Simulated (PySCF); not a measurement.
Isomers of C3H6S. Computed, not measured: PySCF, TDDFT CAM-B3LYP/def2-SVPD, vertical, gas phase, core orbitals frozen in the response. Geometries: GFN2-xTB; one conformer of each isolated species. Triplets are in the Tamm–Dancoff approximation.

A. `C=CSC`
B. `CC(=S)C`
C. `C1CSC1`

Lowest singlet levels (six at most, fewer where fewer were computed) with oscillator strengths:

1. 273 nm (f 0.000); 210 nm (f 0.031); 202 nm (f 0.002); 187 nm (f 0.043); 176 nm (f 0.041); 169 nm (f 0.000); T1 4.08 eV
2. 226 nm (f 0.001); 209 nm (f 0.273); 206 nm (f 0.005); 192 nm (f 0.017); 178 nm (f 0.010); 173 nm (f 0.016); T1 3.96 eV
3. 481 nm (f 0.000); 213 nm (f 0.282); 208 nm (f 0.069); 191 nm (f 0.000); 187 nm (f 0.013); 172 nm (f 0.000); T1 2.12 eV

**Question.** Match each spectrum to its molecule.

**Answer.** 1 = C, 2 = A, 3 = B.
- A: S1 at 5.49 eV, HOMO→LUMO (78%); Löwdin shares by element: HOMO sulfur 50%, carbon 43%; LUMO sulfur 43%, hydrogen 16% or more, carbon 15% or more (atoms not listed hold the other 26%); HOMO -7.51 and LUMO 1.17 eV.
- B: S1 at 2.58 eV, HOMO→LUMO (99%); S1 has the pattern of n→π* at C=S; HOMO -7.65 and LUMO -0.82 eV; point group C2v, 3 of its 6 listed states under f = 0.0005.
- C: S1 at 4.54 eV, HOMO→LUMO (89%); Löwdin shares by element: HOMO sulfur 70%, carbon 19% or more; LUMO sulfur 61%, carbon 19% or more (atoms not listed hold the other 20%); HOMO -7.62 and LUMO 0.87 eV; point group Cs, 2 of its 6 listed states under f = 0.0005.

Run times: 3 timed runs behind this (TDDFT CAM-B3LYP/def2-SVPD; inputs of 10 atoms) took 9.6 to 10 s of wall time each, on one thread (processor not recorded).
